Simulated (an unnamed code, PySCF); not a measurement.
System: C₂H₄BF₂ (charge 0, doublet). It need not be the lowest isomer of its formula. SMILES: B(F)([CH]C)F
Coordinates optimised at B3LYP-D3(BJ)/def2-TZVP (unnamed code):
```
C
H 1 1.0858
C 1 1.4837 2 116.56
H 3 1.0892 1 112.46 2 180.00
H 3 1.0971 4 108.39 1 123.02
H 3 1.0971 4 108.39 5 113.96
B 1 1.5242 2 118.73 3 180.00
F 7 1.3322 1 121.91 2 0.00
F 7 1.3337 8 116.36 1 -180.00
```
Charge 0, spin multiplicity 2.


Wanted: enthalpy of formation at 298 K (from the atomisation energy, B3LYP-D3(BJ)/def2-TZVP harmonic zero-point and thermal terms from PySCF, and the atoms' enthalpies of formation in the G2/97 table, which holds older values for B and Si; no spin-orbit terms, and no core term in the frozen-core levels), in kJ/mol. Valence correlation only, unless marked. UHF or UKS for open shells. Spin-orbit coupling is left out. Non-relativistic. The coupled-cluster limit lacks core correlation, which all-electron functionals hold. CBS marks a two-point X^-3 extrapolation of the correlation energy; Hartree-Fock from the larger set.

```json
[
 {"level": "r2SCAN/def2-TZVPD", "program": "unnamed code", "enthalpy of formation at 298 K (kJ/mol)": "-683.2"},
 {"level": "PBE0-D4/def2-TZVP", "program": "unnamed code + dftd4", "enthalpy of formation at 298 K (kJ/mol)": "-678.2"},
 {"level": "r2SCAN0/def2-TZVPD", "program": "unnamed code", "enthalpy of formation at 298 K (kJ/mol)": "-622.9"},
 {"level": "HSE06-D3(BJ)/def2-TZVPD", "program": "unnamed code + dftd3", "enthalpy of formation at 298 K (kJ/mol)": "-677.1"},
 {"level": "HSE06/def2-TZVPD", "program": "unnamed code", "enthalpy of formation at 298 K (kJ/mol)": "-669.1"},
 {"level": "LC-wPBE-D3(BJ)/def2-TZVPD", "program": "unnamed code + dftd3", "enthalpy of formation at 298 K (kJ/mol)": "-683.9"},
 {"level": "LC-wPBE/def2-TZVPD", "program": "unnamed code", "enthalpy of formation at 298 K (kJ/mol)": "-672.2"}
]
```

### Question
Estimate the value at CCSD(T)/CBS(cc-pVTZ,cc-pVQZ) as computed with the unnamed code.

### Answer
-639.0 kJ/mol
